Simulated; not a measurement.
**Molecular dynamics of C2H4FNO**

Input:

```yaml
crystal:
  periodic: [false, false, false]
  atoms:
    - { symbol: O, position_ang: [-1.663436, 0.151232, 1.186817] }
    - { symbol: C, position_ang: [-0.506069, 0.624005, 1.158682] }
    - { symbol: "N", position_ang: [0.553608, 0.139707, 0.300952] }
    - { symbol: C, position_ang: [0.196258, -0.674059, -0.903416] }
    - { symbol: F, position_ang: [-0.110608, 0.123168, -2.023386] }
    - { symbol: H, position_ang: [-0.107937, 1.429316, 1.836473] }
    - { symbol: H, position_ang: [1.356562, 0.799174, 0.16589] }
    - { symbol: H, position_ang: [-0.688026, -1.289283, -0.597387] }
    - { symbol: H, position_ang: [1.058248, -1.349561, -1.141725] }
magnetization:
  spin_polarized: true
basis:
  gaussian: { orbitals: STO-3G }
hamiltonian:
  xc: b3lyp
md:
  timestep: 0.25
  n_steps: 400
  ensemble: nve_milne
  temperature: 300.0
  initial_velocities: maxwell_boltzmann
  seed: 661031
```

Launched with:

```bash
$ dft run input.yaml --threads 1 --pin off --max-ram 2048MiB --backend cpu --events-out ev --progress --plain --runs-dir out
```

It starts from a relaxed structure.

Output, in part (step lines, the closing report, with atoms numbered from 0):

```
md step     0: t =     0.00 fs  T =   300.0 K  F+E_penalty+E_count = -8278.32868658 eV  E_kin = 0.271446 eV  conserved = -8278.05724058 eV  (26 SCF iters)
md step     1: t =     0.25 fs  T =   298.1 K  F+E_penalty+E_count = -8278.32699506 eV  E_kin = 0.269766 eV  conserved = -8278.05722865 eV  (25 SCF iters)
md step     2: t =     0.50 fs  T =   292.7 K  F+E_penalty+E_count = -8278.32212022 eV  E_kin = 0.264878 eV  conserved = -8278.05724212 eV  (24 SCF iters)
md step     3: t =     0.75 fs  T =   284.2 K  F+E_penalty+E_count = -8278.31443793 eV  E_kin = 0.257193 eV  conserved = -8278.05724499 eV  (25 SCF iters)
md step     4: t =     1.00 fs  T =   273.2 K  F+E_penalty+E_count = -8278.30448114 eV  E_kin = 0.247239 eV  conserved = -8278.05724258 eV  (25 SCF iters)
md step     5: t =     1.25 fs  T =   260.4 K  F+E_penalty+E_count = -8278.29288231 eV  E_kin = 0.235640 eV  conserved = -8278.05724201 eV  (25 SCF iters)
md step     6: t =     1.50 fs  T =   246.5 K  F+E_penalty+E_count = -8278.28031391 eV  E_kin = 0.223069 eV  conserved = -8278.05724445 eV  (25 SCF iters)
md step     7: t =     1.75 fs  T =   232.3 K  F+E_penalty+E_count = -8278.26742846 eV  E_kin = 0.210186 eV  conserved = -8278.05724265 eV  (25 SCF iters)
[... lines left out ...]
md step   397: t =    99.25 fs  T =   181.0 K  F+E_penalty+E_count = -8278.22101458 eV  E_kin = 0.163773 eV  conserved = -8278.05724182 eV  (24 SCF iters)
md step   398: t =    99.50 fs  T =   192.3 K  F+E_penalty+E_count = -8278.23123284 eV  E_kin = 0.173989 eV  conserved = -8278.05724377 eV  (24 SCF iters)
md step   399: t =    99.75 fs  T =   201.2 K  F+E_penalty+E_count = -8278.23928770 eV  E_kin = 0.182045 eV  conserved = -8278.05724255 eV  (25 SCF iters)
md step   400: t =   100.00 fs  T =   207.6 K  F+E_penalty+E_count = -8278.24504884 eV  E_kin = 0.187807 eV  conserved = -8278.05724164 eV  (27 SCF iters)
Total energy: -8278.24520112 eV, -304.2198999450 hartree
Atom 0 at    -1.675869     0.181120     1.198659 Å, force    -0.155114     0.100629     0.338739 eV/Å
Atom 1 at    -0.513636     0.632155     1.145611 Å, force    -0.337803    -0.091855    -0.512210 eV/Å
Atom 2 at     0.532396     0.090457     0.317852 Å, force     1.343318     0.661121    -0.222409 eV/Å
Atom 3 at     0.270010    -0.681283    -0.927647 Å, force    -0.698030    -0.375839    -0.110501 eV/Å
Atom 4 at    -0.140602     0.131438    -2.008822 Å, force     0.061339    -0.119309     0.190851 eV/Å
Atom 5 at    -0.063123     1.504899     1.690112 Å, force    -0.323350     0.020140     0.414034 eV/Å
Atom 6 at     1.284230     0.819095     0.180498 Å, force     0.002162    -0.365651     0.010586 eV/Å
Atom 7 at    -0.513396    -1.430023    -0.653800 Å, force    -0.252037     0.053629    -0.108813 eV/Å
Atom 8 at     1.179897    -1.261246    -1.206384 Å, force     0.359514     0.117137    -0.000277 eV/Å
Dipole moment:     0.449557     0.091569    -0.101336 e Å
```

The steps, from the saved trajectory:

```tsv
time (fs)	T (K)	potential energy less start (eV)	conserved less start (meV/atom)
0	300	0.000	0.00
3.25	166	0.121	0.00
6.5	50	0.226	0.00
9.75	120	0.162	0.00
13	205	0.086	0.00
16.25	196	0.094	0.00
19.5	121	0.162	0.00
22.75	121	0.162	0.00
26	162	0.125	0.00
29.25	151	0.135	0.00
32.5	156	0.130	0.00
35.75	144	0.141	0.00
39	112	0.170	0.00
42.25	137	0.147	0.00
45.5	164	0.123	0.00
48.75	149	0.136	0.00
52	138	0.147	0.00
55.25	153	0.133	0.00
58.5	169	0.118	0.00
61.75	143	0.142	0.00
65	131	0.153	0.00
68.25	179	0.109	0.00
71.5	195	0.095	0.00
74.75	166	0.121	0.00
78	123	0.160	0.00
81.25	115	0.168	0.00
84.5	158	0.128	0.00
87.75	199	0.091	0.00
91	179	0.109	0.00
94.25	88	0.191	0.00
97.5	87	0.193	0.00
```

All steps were run. The conserved energy stayed within 0.0014 meV per atom of its start (net change -0.00011 meV per atom), so the integration is sound. Over the second half the temperature averaged 0.50 of the 300 K drawn at the start: a run that starts near a minimum puts about half its kinetic energy into the potential. A run of 0.1 ps of so small a system gives no equilibrium averages. Limits of this set-up: minimal basis.

The same pairs are bonded in the first frame and the last. Pairs count as bonded within 1.25 times the sum of covalent radii (0.12 Å more for H–H).

Last frame:

```xyz
9
Properties=species:S:1:pos:R:3
O -1.676 0.181 1.199
C -0.514 0.632 1.146
N 0.532 0.090 0.318
C 0.270 -0.681 -0.928
F -0.141 0.131 -2.009
H -0.063 1.505 1.690
H 1.284 0.819 0.180
H -0.513 -1.430 -0.654
H 1.180 -1.261 -1.206
```

Run time: 13 min on 1 thread of AMD EPYC 7R43 64-Core Processor (Zen 3), on a shared host, peak memory 0.14 GiB.
